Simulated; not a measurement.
Input file:

```yaml
crystal:
  periodic: [false, false, false]
  atoms:
    - {symbol: As, position_ang: [0.000000, 0.000000, 0.000000]}
    - {symbol: Mg, position_ang: [0.000000, 0.000000, 2.601600]}
basis:
  gaussian: {orbitals: cc-pVDZ}
total_charge: 1
magnetization: {spin_polarized: true, initial_magnetization: 0}
hamiltonian: {xc: hf}
output: {orbitals: {seedname: orbitals}}
```

```sh
$ dft run in.yaml --threads 1 --pin off --events-out ev --progress --plain --max-ram 2393MiB
```

Task: Roughly how long does this take on 1 thread of Arm Neoverse V1, shared host, and how much host memory?

Result: 3.5 s wall and 0.08 GiB.

```
493 factors; integrals over basis functions are off by at most 8.5e-4 eV
mean field evaluation 1: about -66217.3686 eV, gradient 9.1e0 eV
mean field evaluation 2: about -66217.3777 eV, gradient 9.1e0 eV
mean field evaluation 4: about -66218.1474 eV, gradient 3.6e-1 eV
mean field evaluation 8: about -66218.1496 eV, gradient 1.3e-5 eV
mean field evaluation 16: about -66219.2434 eV, gradient 1.6e0 eV
mean field evaluation 32: about -66219.0646 eV, gradient 4.5e0 eV
mean field evaluation 64: about -66219.2876 eV, gradient 3.1e0 eV
mean field evaluation 96: about -66211.6119 eV, gradient 9.1e0 eV
mean field evaluation 128: about -66218.2473 eV, gradient 1.2e0 eV
mean field evaluation 160: about -66218.1264 eV, gradient 2.4e0 eV
mean field evaluation 192: about -66218.1540 eV, gradient 4.7e-1 eV
mean field evaluation 224: about -66218.7757 eV, gradient 1.4e0 eV
mean field evaluation 256: about -66219.5785 eV, gradient 2.5e-5 eV
mean field -66219.57854341 eV, -2433.5246262280 hartree, gradient 2.4e-5 eV, S^2 1.389250; 11 other end points of the search recorded, 0 dependent functions left out
reference -66219.57854341 eV, -2433.5246262280 hartree; 22, 22 occupied and 23, 23 virtual orbitals, 493 factors
Total energy: -66219.57854341 eV, -2433.5246262280 hartree
```
